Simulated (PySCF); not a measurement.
All values below come from PySCF with B3LYP-D3(BJ)/def2-TZVP. All species are isolated molecules in the gas phase. One relaxed conformer stands for a flexible species; it need not be the lowest. B3LYP has the VWN-RPA correlation part, as in Gaussian. Excitations are Tamm–Dancoff values on a coarser integration grid. The basis has no diffuse functions, so Rydberg states are missing or too high.

Reference species (SMILES): `CC` (neutral, multiplicity 1).

- S1–T1 gap (TDA): 0.35 eV
- HOMO: -9.41 eV
- S1 oscillator strength: 0.000

After one change: the S1–T1 gap (TDA) goes up by 0.19 eV; the HOMO rises by 1.55 eV; the S1 oscillator strength hardly moves.

Task: What was changed between the two runs? The new species is one of these.
A) `CCC(=O)O` (C–C–C–O torsion 0°, O–C–O–H torsion 0°)
B) `CC[SeH]` (C–C–Se–H torsion 63°)
C) `CCC1CC1` (C–C–C–C torsion 155°)
D) `BCC`

Result: A, `CCC(=O)O` (C–C–C–O torsion 0°, O–C–O–H torsion 0°)
